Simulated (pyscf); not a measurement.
H₂N–GeH₂–NH₂ (SMILES [NH2][GeH2][NH2]) -> H₂N–NH₂ (SMILES NN) + GeH₂ (SMILES [GeH2]) [singlet], a 1,1-elimination (singlet surface; Ge–N, Ge–N broken, N–N formed). PySCF, gas phase, ωB97X-D3(BJ)/def2-SVP geometries. Correlated levels are frozen-core, on RHF or UHF. ΔMP2 is the change of the MP2 total energy from the triple- to the quadruple-zeta basis. Energies in kcal/mol from the reactant's lowest minimum found.

Small-basis levels: PySCF, no dispersion term, spherical d functions. AM1 to PM7: differences of heats of formation from MOPAC. GFN2-xTB: tblite. Cost: rough CPU time at the saddle relative to B3LYP/6-31G*+LANL2DZ, from one job on a shared machine.

| level | barrier | reaction energy | cost |
|---|---|---|---|
| HF/STO-3G | 181.9 | +110.5 | 0.09 |
| MP2/6-31G*+LANL2DZ | 105.9 | +86.2 | 0.1 |
| BP86/6-31G*+LANL2DZ | ___ | +75.3 | 1 |
| B3LYP/LANL2DZ | 100.4 | +86.2 | 1.0 |
| PBE/def2-SVP | 89.4 | +78.2 | 3 |
| GFN2-xTB | 90.2 | +53.2 | – |
| PM3 | ___ | +97.7 | – |
| CCSD(T)/def2-TZVPP + ΔMP2(QZVPP) | ___ | +86.8 | – |

### Question
Fill in the missing entries.

### Answer

- BP86/6-31G*+LANL2DZ, barrier: 85.4
- PM3, barrier: 103.3
- CCSD(T)/def2-TZVPP + ΔMP2(QZVPP), barrier: 104.0

Against the last row the barrier runs from -18.6 (BP86/6-31G*+LANL2DZ) to +77.9 kcal/mol (HF/STO-3G). CCSD(T)/def2-TZVPP + ΔMP2(QZVPP) has limits of its own. On the product side the descent ends in an adduct with a Ge–N contact, 29.5 kcal/mol under the separated species and 61.5 kcal/mol under the saddle at ωB97X-D3(BJ)/def2-TZVP. What is counted as broken (Ge–N) persists as a longer contact in the product adduct; parting that adduct is a step of its own. At ωB97X-D3(BJ) the barrier from the zero used here is 118.4 kcal/mol. The same reactants have a lower exit, to NH₂• + H₂N–GeH₂• (no saddle counted: cutting one bond costs +89.3 kcal/mol at ωB97M-D3(BJ), against +112.9 kcal/mol here). One saddle was located; it need not be the lowest between these sides. One closed-shell reference is unstable to symmetry breaking; treat the single-reference values with care. The CCSD(T) − MP2 part came from the unnamed code, without density fitting, on the same reference. The frozen core leaves the outer d or s,p core shells of the metals and heavy elements correlated in the MP2 and CC values, and def2-TZVPP describes them poorly, which can shift differences by a few kcal/mol. In the def2 sets elements up to Kr have no core potential.
